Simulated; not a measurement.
**How the width of the whole s-p valence band of wurtzite BeO moves with the method**

No measured value is used here.

```
level (code)                   value (eV)
-----------------------------  ----------
LDA                        18.46
BLYP                         ___
PBE                        18.70
PBEsol                     18.66
RPBE                         ___
r²SCAN                     19.70
B3LYP (VWN-RPA form)       19.89
HSE06                      20.34
PBE0                       20.36
r²SCAN0                      ___
Hartree–Fock               25.03
```

Problem. Fill in the missing entries.

Solution. 
- BLYP, value (eV): 18.58
- RPBE, value (eV): 18.78
- r²SCAN0, value (eV): 20.99

Widths are read from band energies on the run's k points.  Values are at the measured cell. Cutoffs and k meshes differ between the levels. The program's density-functional and Hartree–Fock values are scalar-relativistic unless marked +SOC, with PAW data made under PBE.
